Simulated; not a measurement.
Input file:

```yaml
crystal:
  periodic: [false, false, false]
  atoms:
    - {symbol: O, position_ang: [0.000000, 0.000000, 0.000000]}
    - {symbol: C, position_ang: [0.000000, 0.000000, 1.195530]}
basis:
  gaussian: {orbitals: 6-31G}
total_charge: 1
magnetization: {spin_polarized: false, initial_magnetization: 3}
hamiltonian: {pseudopotentials: {relativity: none}}
correlation: {method: fic_mrcisd_q, electrons: valence, active_space: {window: {electrons: 3, orbitals: 6}, states: [{multiplicity: 4, weights: [0.5, 0.5]}]}}
```

```sh
$ dft run in.yaml --threads 1 --pin off --events-out ev --progress --plain --max-ram 2393MiB
```

Log:

```
339 factors; integrals over basis functions are off by at most 4.2e-8 eV
mean field evaluation 1: about -3045.6362 eV, gradient 2.4e1 eV
mean field evaluation 2: about -3045.6580 eV, gradient 2.4e1 eV
mean field evaluation 4: about -3047.6026 eV, gradient 4.2e0 eV
mean field evaluation 8: about -3047.6829 eV, gradient 2.0e-3 eV
mean field evaluation 16: about -3048.3509 eV, gradient 1.3e0 eV
mean field evaluation 32: about -3047.6829 eV, gradient 1.0e-3 eV
mean field evaluation 64: about -3044.4508 eV, gradient 8.2e-5 eV
mean field evaluation 96: about -3046.6580 eV, gradient 1.0e1 eV
mean field evaluation 128: about -3048.1739 eV, gradient 4.1e0 eV
mean field -3048.51023089 eV, -112.0306846307 hartree, gradient 1.5e-6 eV, S^2 3.750000; 8 other end points of the search recorded, 0 dependent functions left out
reference -3048.51023089 eV, -112.0306846307 hartree; 8, 5 occupied and 10, 13 virtual orbitals, 339 factors
state -3048.48129709 eV, -112.0296213334 hartree
state -3047.78289954 eV, -112.0039556967 hartree
contracted CI cycle   1: correlation 0.00000000 eV, 0.0000000000 hartree, residual 1.69e1 eV
...
state -3048.48129709 eV, -112.0296213334 hartree; corrected -3052.71493856 eV, -112.1852047875 hartree
...
contracted CI cycle   3: correlation -3.26371203 eV, -0.1199392048 hartree, residual 9.75e-1 eV
contracted CI cycle   4: correlation -3.28434345 eV, -0.1206973955 hartree, residual 4.51e-1 eV
contracted CI cycle   5: correlation -3.29158802 eV, -0.1209636285 hartree, residual 3.37e-1 eV
contracted CI cycle   6: correlation -3.29575422 eV, -0.1211167335 hartree, residual 2.48e-1 eV
contracted CI cycle   7: correlation -3.29764656 eV, -0.1211862759 hartree, residual 1.49e-1 eV
contracted CI cycle   8: correlation -3.29816168 eV, -0.1212052062 hartree, residual 6.06e-2 eV
contracted CI cycle   9: correlation -3.29823807 eV, -0.1212080134 hartree, residual 2.38e-2 eV
contracted CI cycle  10: correlation -3.29824860 eV, -0.1212084003 hartree, residual 8.23e-3 eV
contracted CI cycle  11: correlation -3.29824993 eV, -0.1212084493 hartree, residual 2.79e-3 eV
contracted CI cycle  12: correlation -3.29825008 eV, -0.1212084547 hartree, residual 9.85e-4 eV
state -3047.78289954 eV, -112.0039556967 hartree; corrected -3051.29461662 eV, -112.1330089189 hartree
Total energy: -3052.00477759 eV, -112.1591068532 hartree
```

The total printed last is the weighted mean of the 2 states, 0.710 eV above the lowest of them, and is no single state's energy.

Ran on 1 thread of Arm Neoverse V1, shared host: 1.7 s wall, 0.13 GiB peak host memory.
